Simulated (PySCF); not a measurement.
**One shape, several levels: singlet CH3O+**

Wanted: a comparison of 6 runs (B3LYP/def2-TZVPP, M06-L/def2-TZVPP, TPSS/def2-TZVPP, r2SCAN/def2-TZVPP, revPBE/def2-TZVPP, wB97X/def2-TZVPP) of singlet CH3O+. Input form: a Python script.

The calculation is run with PySCF 2.14.0.

4 further runs of the same task are left out: 4 set aside as unsound or not needed. Runs told in other sessions of the task aren't counted.

## (1) Starting point

CH3O+: 5 atoms, total charge +1, spin state singlet. As SMILES of the parent species, `[CH2]O`. Geometry: relaxed at PBE0-D4/def2-TZVP. This is one conformer, not always the lowest. That shape belongs to the parent species and isn't relaxed for this state.

Bond lengths: C1–O2 1.357 Å, C1–H3 1.080 Å, C1–H4 1.084 Å, O2–H5 0.960 Å. Angles: C1–O2–H5 109.6°, O2–C1–H3 113.9°, O2–C1–H4 119.2°, H3–C1–H4 121.2°.

## (2) The energy at B3LYP/def2-TZVPP (run 1)

Input file calc.py:

```python
from pyscf import gto, dft

mol = gto.M(
    atom='''
C     -0.618318    -0.592618     0.038172
O      0.509092     1.702076     0.227145
H     -2.598751    -0.503612    -0.446353
H      0.518352    -2.229121    -0.434637
H      2.283734     1.484002     0.537438
''',
    charge=1,
    basis='def2-tzvpp',
    verbose=4,
    unit='bohr',
    spin=0,
    max_memory=1860,
)

mf = dft.RKS(mol, xc='b3lyp')
mf.conv_tol = 1e-10
mf.grids.level = 5
mf.kernel()
if not mf.converged:
    mf = mf.newton().run(mf.mo_coeff, mf.mo_occ)

energy = mf.e_tot
print('E(%s) = %.9f' % ('B3LYP', energy))
```

Started as:

```bash
$ OMP_NUM_THREADS=1 python calc.py
```

Log:

```text
PySCF version 2.14.0

[... 71 lines left out ...]
converged SCF energy = -114.817599337012
E(B3LYP) = -114.817599337
```

It took 11 s on 1 thread of Intel Xeon Platinum 8259CL at 2.50GHz (Skylake/Cascade Lake), shared host; peak memory 0.51 GiB.

## (3) A single-point energy at M06-L/def2-TZVPP (run 2)

Input file run.py:

```python
from pyscf import gto, dft

molecule = gto.Mole()
molecule.atom = '''
C     -0.327200    -0.313600     0.020200
O      0.269400     0.900700     0.120200
H     -1.375200    -0.266500    -0.236200
H      0.274300    -1.179600    -0.230000
H      1.208500     0.785300     0.284400
'''
molecule.charge = 1
molecule.basis = 'def2-tzvpp'
molecule.max_memory = 1860
molecule.verbose = 3
molecule.build()

mf = dft.RKS(molecule, xc='m06-l')
mf.conv_tol = 1e-10
mf.grids.level = 5
mf.kernel()
if not mf.converged:
    mf = mf.newton().run(mf.mo_coeff, mf.mo_occ)

etot = mf.e_tot
print(f'total energy: {etot:.8f} hartree')
```

Started as:

```bash
$ OMP_NUM_THREADS=1 python run.py
```

Log:

```text
converged SCF energy = -114.796312638051
total energy: -114.79631264 hartree
```

It took 19 s on 1 thread of Intel Xeon Platinum 8259CL at 2.50GHz (Skylake/Cascade Lake), shared host; peak memory 0.56 GiB.

Runs 3 to 5 aren't shown in full; the table further down has their settings and results.

## (4) A single-point energy at wB97X/def2-TZVPP (run 6)

Input file calc.py:

```python
from pyscf import gto, dft

molecule = gto.M(
    atom=[
    ('C', (-0.327200, -0.313600, 0.020200)),
    ('O', (0.269400, 0.900700, 0.120200)),
    ('H', (-1.375200, -0.266500, -0.236200)),
    ('H', (0.274300, -1.179600, -0.230000)),
    ('H', (1.208500, 0.785300, 0.284400)),
],
    verbose=4,
    charge=1,
    basis='def2-tzvpp',
    spin=0,
    max_memory=1860,
)

mf = dft.RKS(molecule)
mf.xc = 'wb97x'
mf.grids.level = 5
mf.conv_tol = 1e-10
mf.kernel()
if not mf.converged:
    mf = mf.newton().run(mf.mo_coeff, mf.mo_occ)

e_final = mf.e_tot
print('E = %.10f Eh' % e_final)
```

Started as:

```bash
$ OMP_NUM_THREADS=1 python calc.py
```

Log:

```text
PySCF version 2.14.0

[... 74 lines left out ...]
converged SCF energy = -114.783137121334
E = -114.7831371213 Eh
```

Wall time 22 s (1 thread of Intel Xeon Platinum 8259CL at 2.50GHz (Skylake/Cascade Lake), shared host); peak memory 0.51 GiB.

## (5) All runs side by side

| run | level | energy (Eh) | HOMO energy (eV) | LUMO energy (eV) | HOMO–LUMO gap (eV) | wall time |
| --- | --- | --- | --- | --- | --- | --- |
| 1 | B3LYP/def2-TZVPP | -114.817599 | -18.75 | -11.31 | 7.45 | 11 s |
| 2 | M06-L/def2-TZVPP | -114.796313 | -17.52 | -12.01 | 5.52 | 19 s |
| 3 | TPSS/def2-TZVPP | -114.834800 | -17.44 | -12.02 | 5.42 | 19 s |
| 4 | r2SCAN/def2-TZVPP | -114.749832 | -17.63 | -11.98 | 5.65 | 19 s |
| 5 | revPBE/def2-TZVPP | -114.786692 | -17.25 | -12.18 | 5.07 | 11 s |
| 6 | wB97X/def2-TZVPP | -114.783137 | -21.53 | -8.42 | 13.11 | 22 s |

## (6) Summary of results

| quantity | value |
| --- | --- |
| run 6: total energy | -114.78314 Eh |
| run 6: HOMO energy | -21.53 eV |
| run 6: LUMO energy | -8.42 eV |
| run 6: HOMO–LUMO gap | 13.11 eV |

The HOMO–LUMO gap runs from 5.07 eV (revPBE/def2-TZVPP) to 13.11 eV (wB97X/def2-TZVPP). Totals of different functionals can't be ranked against each other. All runs together took 1.7 min, the longest 22 s.
